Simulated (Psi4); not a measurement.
# CH4Si (SMILES C[SiH]): M06-L/def2-TZVP

What is the vertical singlet–triplet gap of CH4Si at M06-L/def2-TZVP? The job is set up through a Python script.

The results are computed with Psi4 1.11.

2 further runs of the same task are left out: 2 set aside as unsound or not needed.

## 1. The molecule

CH4Si: 6 atoms, total charge 0, spin state singlet. SMILES: `C[SiH]`. The coordinates come from a PBE0-D4/def2-TZVP relaxation.

Bond lengths: C1–Si2 1.892 Å, C1–H3 1.098 Å, C1–H4 1.091 Å, C1–H5 1.098 Å, Si2–H6 1.531 Å. Angles: C1–Si2–H6 94.2°, Si2–C1–H3 109.7°, Si2–C1–H4 113.8°, Si2–C1–H5 109.5°, H3–C1–H4 109.0°, H3–C1–H5 105.5°, H4–C1–H5 109.0°.

## 2. A single-point energy at M06-L/def2-TZVP

ch4si.xyz reads:

```xyz
6
CH4Si
C     -0.093500    -0.366000    -0.370300
Si     0.917300     0.209800     1.122300
H     -1.156900    -0.410100    -0.102200
H      0.215000    -1.335600    -0.763000
H     -0.024000     0.382000    -1.170800
H      0.142200     1.520000     1.284000
```

run.py reads:

```python
import psi4

psi4.set_memory('2200 MB')
psi4.set_num_threads(1)
psi4.core.set_output_file('output.dat', False)

with open('ch4si.xyz') as f:
    atoms = ''.join(f.readlines()[2:])
molecule = psi4.geometry('0 1\n' + atoms + 'symmetry c1')

psi4.set_options({
    'basis': 'def2-TZVP',
    'reference': 'rks',
    'puream': True,
    'e_convergence': 1e-09,
    'd_convergence': 1e-08,
    'scf_type': 'pk',
    'dft_radial_points': 99,
    'dft_spherical_points': 590,
})

result, w = psi4.energy("m06-l", return_wfn=True)
psi4.oeprop(w, "WIBERG_LOWDIN_INDICES", "MULLIKEN_CHARGES", "MAYER_INDICES", title="M06-L")
print('E =', round(result, 9))
for k, v in sorted(psi4.core.scalar_variables().items()):
    print(f'{k:45s} {v:18.10f}')
```

Started as:

```console
$ python run.py
```

output.dat:

```text
[...]
  Running in c1 symmetry.
[...]
  Nuclear repulsion =   48.603693658180966
[...]
  Multiplicity = 1
[...]
  Nalpha       = 12
  Nbeta        = 12
[...]
    Number of basis functions: 92
[...]
   @RKS iter   1:  -329.62981800392282   -2.46055e-01   8.71408e-03 ADIIS/DIIS
[...]
   @RKS iter  13:  -329.94597046271190   -2.33058e-12   3.17346e-09 DIIS
[...]
    Orbital Energies [Eh]
    ---------------------
    Doubly Occupied:
       1A    -65.826879     2A    -10.034239     3A     -5.240813
       4A     -3.558444     5A     -3.547605     6A     -3.543854
       7A     -0.666753     8A     -0.440233     9A     -0.377060
      10A     -0.375123    11A     -0.284126    12A     -0.198178
[...]
  @RKS Final Energy:  -329.94597046271190
   => Energetics <=
    Nuclear Repulsion Energy =             48.6036936581809655
    One-Electron Energy =                -551.2000152694149619
    Two-Electron Energy =                 200.4402848585467041
    DFT Exchange-Correlation Energy =     -27.7899337100246413
    Empirical Dispersion Energy =           0.0000000000000000
    VV10 Nonlocal Energy =                  0.0000000000000000
    Total Energy =                       -329.9459704627118981
[...]
 Multipole Moments:
 ------------------------------------------------------------------------------------
     Multipole            Electronic (a.u.)      Nuclear  (a.u.)        Total (a.u.)
 ------------------------------------------------------------------------------------
 L = 1.  Multiply by 2.5417464519 to convert [e a0] to [Debye]
 Dipole X            :          2.5040731           -2.7843295           -0.2802564
 Dipole Y            :         -0.0702841            0.0109674           -0.0593167
 Dipole Z            :          2.5865139           -2.9256978           -0.3391839
 Magnitude           :                                                    0.4439683
[...]
  Mulliken Charges: (a.u.)
   Center  Symbol    Alpha    Beta     Spin     Total
       1     C     3.15605  3.15605  0.00000 -0.31210
       2    SI     6.89796  6.89796  0.00000  0.20408
       3     H     0.46407  0.46407  0.00000  0.07187
       4     H     0.46796  0.46796  0.00000  0.06408
       5     H     0.46415  0.46415  0.00000  0.07171
       6     H     0.54982  0.54982  0.00000 -0.09964
   Total alpha = 12.00000, Total beta = 12.00000, Total charge =  0.00000
  Mayer Bond Indices:
[...]
```

Standard output:

```text
E = -329.945970463
CURRENT ENERGY                                   -329.9459704627
CURRENT REFERENCE ENERGY                         -329.9459704627
DD SOLVATION ENERGY                                 0.0000000000
DFT FUNCTIONAL TOTAL ENERGY                      -329.9459704627
DFT TOTAL ENERGY                                 -329.9459704627
DFT VV10 ENERGY                                     0.0000000000
DFT XC ENERGY                                     -27.7899337100
GRID ELECTRONS ALPHA                               11.9999993456
GRID ELECTRONS BETA                                11.9999993456
GRID ELECTRONS TOTAL                               23.9999986912
NUCLEAR REPULSION ENERGY                           48.6036936582
ONE-ELECTRON ENERGY                              -551.2000152694
PCM POLARIZATION ENERGY                             0.0000000000
PE ENERGY                                           0.0000000000
SCF ITERATION ENERGY                             -329.9459704627
SCF ITERATIONS                                     13.0000000000
SCF TOTAL ENERGY                                 -329.9459704627
TWO-ELECTRON ENERGY                               200.4402848585
XC GRID RADIAL POINTS                              99.0000000000
XC GRID SPHERICAL POINTS                          590.0000000000
XC GRID TOTAL POINTS                           334754.0000000000
```

Wall time 36 s (1 thread of Intel Xeon at 2.60GHz (Ice Lake), shared host); peak memory 1.4 GiB.

## 3. The triplet: energy and gradient at UM06-L/def2-TZVP

ch4si.py reads:

```python
import psi4

psi4.set_memory(2200000000)
psi4.set_num_threads(1)
psi4.set_output_file('run.log', False)

molecule = psi4.geometry("""
0 3
C     -0.17668939    -0.69163976    -0.69976558
Si     1.73344577     0.39646454     2.12083963
H     -2.18622415    -0.77497668    -0.19313001
H      0.40629112    -2.52391821    -1.44186103
H     -0.04535343     0.72187538    -2.21249135
H      0.26871905     2.87238371     2.42640834
units bohr
symmetry c1
""")

psi4.set_options({
    'basis': 'def2-TZVP',
    'reference': 'uks',
    'puream': True,
    'e_convergence': 1e-09,
    'd_convergence': 1e-08,
    'scf_type': 'pk',
    'dft_radial_points': 99,
    'dft_spherical_points': 590,
    'maxiter': 100,
})

E = psi4.gradient("m06-l")
print('gradient / Eh bohr^-1')
print(E.np.round(6))
for k, v in sorted(psi4.core.scalar_variables().items()):
    print(f'{k:45s} {v:18.10f}')
```

Started as:

```console
$ python ch4si.py
```

run.log, shortened:

```text
[...]
  Running in c1 symmetry.
[...]
  Nuclear repulsion =   48.603693730984361
[...]
  Multiplicity = 3
[...]
  Nalpha       = 13
  Nbeta        = 11
[...]
    Number of basis functions: 92
[...]
   @UKS iter   1:  -329.56505661577182   -1.81293e-01   8.81454e-03 DIIS/ADIIS
[...]
   @UKS iter  14:  -329.89930250220846   -1.13687e-12   2.05515e-09 DIIS
[...]
   @S^2 Observed:                2.005742923E+00
[...]
  @UKS Final Energy:  -329.89930250220846
   => Energetics <=
    Nuclear Repulsion Energy =             48.6036937309843609
    One-Electron Energy =                -551.0748167272956834
    Two-Electron Energy =                 200.3667627771974651
    DFT Exchange-Correlation Energy =     -27.7949422830945316
    Empirical Dispersion Energy =           0.0000000000000000
    VV10 Nonlocal Energy =                  0.0000000000000000
    Total Energy =                       -329.8993025022084566
[...]
 Multipole Moments:
 ------------------------------------------------------------------------------------
     Multipole            Electronic (a.u.)      Nuclear  (a.u.)        Total (a.u.)
 ------------------------------------------------------------------------------------
 L = 1.  Multiply by 2.5417464519 to convert [e a0] to [Debye]
 Dipole X            :          2.7519967           -2.7843295           -0.0323328
 Dipole Y            :         -0.2348345            0.0109674           -0.2238671
 Dipole Z            :          2.7233250           -2.9256978           -0.2023728
 Magnitude           :                                                    0.3035073
[...]
  -Total Gradient:
     Atom            X                  Y                   Z
    ------   -----------------  -----------------  -----------------
       1       -0.003356940079     0.012511476245     0.006329185063
       2        0.027349522580    -0.021996933228     0.012170271626
       3       -0.005597663305     0.002803961318    -0.003354226064
       4        0.003937641258    -0.001764134307     0.002805227212
       5       -0.005038301589     0.003208776688    -0.003709253577
       6       -0.017355470691     0.005289057806    -0.014263555520
[...]
```

The script printed:

```text
gradient / Eh bohr^-1
[[-0.003357  0.012511  0.006329]
 [ 0.02735  -0.021997  0.01217 ]
 [-0.005598  0.002804 -0.003354]
 [ 0.003938 -0.001764  0.002805]
 [-0.005038  0.003209 -0.003709]
 [-0.017355  0.005289 -0.014264]]
CURRENT ENERGY                                   -329.8993025022
CURRENT REFERENCE ENERGY                         -329.8993025022
DD SOLVATION ENERGY                                 0.0000000000
DFT FUNCTIONAL TOTAL ENERGY                      -329.8993025022
DFT TOTAL ENERGY                                 -329.8993025022
DFT VV10 ENERGY                                     0.0000000000
DFT XC ENERGY                                     -27.7949422831
GRID ELECTRONS ALPHA                               12.9999993332
GRID ELECTRONS BETA                                10.9999997935
GRID ELECTRONS TOTAL                               23.9999991267
NUCLEAR REPULSION ENERGY                           48.6036937310
ONE-ELECTRON ENERGY                              -551.0748167273
PCM POLARIZATION ENERGY                             0.0000000000
PE ENERGY                                           0.0000000000
SCF ITERATION ENERGY                             -329.8993025022
SCF ITERATIONS                                     14.0000000000
SCF TOTAL ENERGY                                 -329.8993025022
TWO-ELECTRON ENERGY                               200.3667627772
XC GRID RADIAL POINTS                              99.0000000000
XC GRID SPHERICAL POINTS                          590.0000000000
XC GRID TOTAL POINTS                           334753.0000000000
```

Run time: 62 s. Hardware: 1 thread of Intel Xeon at 2.60GHz (Ice Lake), shared host; peak memory 1.4 GiB.

## 4. Results

At M06-L/def2-TZVP:

| quantity | value |
| --- | --- |
| singlet: total energy | -329.94597 Eh |
| singlet: dipole moment | 1.13 D |
| singlet: HOMO energy | -5.39 eV |
| singlet: LUMO energy | -3.04 eV |
| singlet: HOMO–LUMO gap | 2.35 eV |
| triplet: total energy | -329.89930 Eh |
| triplet: dipole moment | 0.77 D |
| triplet: HOMO energy (highest over α and β) | -4.18 eV |
| triplet: ⟨S²⟩ | 2.006 |
| triplet: largest force on an atom | 1.910 eV/Å |
| vertical energy of the triplet above the singlet | 1.270 eV |

In words: At this shape the triplet lies 1.27 eV (29 kcal/mol) above the singlet. Mulliken charges (singlet) run from -0.31 on C1 to +0.20 on Si2.
